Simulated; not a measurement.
Input file for the program: R-CCSD(T)/aug-cc-pVQZ on F2H2 (a complex), monomers drawn apart or pushed together.

Input:
```yaml
crystal:
  periodic: [false, false, false]
  atoms:
    - {symbol: F, position_ang: [-0.08442001, 0.71660412, -0.14915627]}
    - {symbol: H, position_ang: [-0.04780698, 0.55089004, 0.76703706]}
    - {symbol: F, position_ang: [0.40323308, -0.14720807, 2.66904839]}
    - {symbol: H, position_ang: [1.07811250, -0.78397965, 2.66636582]}
basis:
  gaussian:
    orbitals: aug-cc-pVQZ
magnetization: {spin_polarized: false}
correlation: {method: ccsd_t, electrons: outside_noble_gas}
scf: {lower_state_search: off}
```

**Question.** Predict the final total energy.

**Answer.** -200.7613 hartree (reference determinant -200.1415, T1 diagnostic 0.010).

**Question.** How many basis functions does it have, and what does it roughly cost on one machine?

**Answer.** 252 functions; about 80 core-seconds (a rough figure).
